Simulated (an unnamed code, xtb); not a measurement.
## Two isomers of C4H4NO−

We compare X, `N#CC/C=C\[O-]`, a singlet, with Y, `C/C=C(\[O-])C#N`, a singlet. Both are isolated ions in the gas phase, relaxed with B3LYP/def2-SVPD; the shapes shown needn't be the lowest conformers.

X (Å):

| atom | x (Å) | y (Å) | z (Å) |
| --- | --- | --- | --- |
| C | 2.3380 | 0.2632 | -0.4850 |
| C | 1.2969 | -0.2480 | 0.4186 |
| C | -0.0312 | -0.5312 | -0.2398 |
| C | -1.1969 | -0.0152 | 0.3054 |
| N | 3.1713 | 0.6344 | -1.2049 |
| O | -1.3364 | 0.7125 | 1.3354 |
| H | 1.7475 | -1.1202 | 0.9413 |
| H | 1.1079 | 0.5122 | 1.1972 |
| H | -0.0674 | -1.1553 | -1.1350 |
| H | -2.1230 | -0.3048 | -0.2644 |

Y (Å):

```yaml
atoms:
  - { symbol: C, position_ang: [0.2765, -0.6969, 0.7370] }
  - { symbol: C, position_ang: [-0.8194, -1.5385, 1.3220] }
  - { symbol: C, position_ang: [-2.1433, -1.1348, 1.3172] }
  - { symbol: C, position_ang: [-3.0756, -2.1179, 1.9487] }
  - { symbol: N, position_ang: [-3.8538, -2.8404, 2.4265] }
  - { symbol: O, position_ang: [-2.6755, -0.0719, 0.8640] }
  - { symbol: H, position_ang: [0.8148, -1.2013, -0.0907] }
  - { symbol: H, position_ang: [1.0496, -0.4154, 1.4801] }
  - { symbol: H, position_ang: [-0.1536, 0.2326, 0.3361] }
  - { symbol: H, position_ang: [-0.5714, -2.5047, 1.7691] }
```

Energies in hartree; the thermal terms are from GFN2-xTB frequencies at re-optimised GFN2-xTB minima (ideal gas, soft modes damped towards free rotors, one conformer each, 298.15 K, 1 atm) and include the zero-point energy:

|  | X | Y |
| --- | --- | --- |
| E, CCSD(T)/def2-SVPD | −283.876639 | −283.884563 |
| E, MP2/def2-SVPD | −283.809254 | −283.817729 |
| E, MP2/def2-TZVPPD | −284.287961 | −284.296928 |
| zero-point energy | 0.067739 | 0.068289 |
| H(298 K) − E | 0.074944 | 0.075868 |
| G(298 K) − E | 0.037530 | 0.037846 |

Question: Correct the CCSD(T) difference for the basis set by the MP2 change, then work out ΔE, ΔE₀, ΔH and ΔG for X → Y in kcal/mol (1 Eh = 627.51 kcal/mol) and the equilibrium ratio [Y]/[X].

Answer: 1. Differences Y − X: CCSD(T) −0.007924, MP2 in the small set −0.008475, MP2 in the large set −0.008967 Eh.
2. ΔE = −0.007924 + (−0.008967 − (−0.008475)) = −0.008416 Eh = −5.28 kcal/mol.
3. ΔE₀ = ΔE + ΔZPE = −0.008416 + (+0.000550) Eh = −4.94 kcal/mol.
4. ΔH = ΔE + (+0.000924) Eh = −4.70 kcal/mol.
5. ΔG = ΔE + (+0.000316) Eh = −5.08 kcal/mol, so ΔS = (ΔH − ΔG)/T = +5.4 J/(mol K).
6. kT = 0.9442 mEh, so K = [Y]/[X] = exp(−ΔG/kT) = exp(+8.58) ≈ 5.3 × 10^3.

Structure Y is favoured at this temperature. An error of 1 kcal/mol in ΔG would change K by a factor of 5.4. Mirror images and further conformers aren't counted.

As drawn, both hold the same kinds of bond in the same numbers. Structure X has 0 methyl groups, Y 1.

Other levels gave ΔE = −2.7 (GFN2-xTB); −9.7 (HF/STO-3G, GFN2-xTB geometries); −6.1 (r2SCAN-D4/def2-SVPD, GFN2-xTB geometries); −4.6 (B3LYP/def2-SVPD); −2.4 (HF/def2-SVPD); −5.3 (MP2/def2-SVPD); −5.0 (CCSD(T)/def2-SVPD) kcal/mol. The correlated steps freeze 6 core orbitals. Programs: unnamed code, xtb 6.7.1.

Wall times with 10 atoms in the input: unnamed code (10 runs), 0.08 to 27 s each. They ran on 4 threads of Arm Neoverse V2. Each time covers all that its run computed. The hosts were shared, and the unnamed code was a development build.
